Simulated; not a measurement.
Task: Name a neutral molecule of C, Cl, O and H with HOMO energy (B3LYP/def2-TZVPP) between -8.25 and -7.95 eV and HOMO energy (ωB97M-V/def2-TZVPP) between -10.65 and -10.35 eV (PBE0-D4/def2-TZVP geometry).

Result: `C=C(C)C(=O)Cl` (-8.09 eV, -10.51 eV). Other molecules can fit too; these were computed, each in one conformer that needn't be the lowest.

B3LYP here is the variant with VWN-RPA as its local correlation; programs differ in this.

Wall-clock time of a run on this molecule: PBE0-D4/def2-TZVP vibrational analysis, 2.8 min. It ran on 4 threads of Arm Neoverse V2. Shared host; development build.
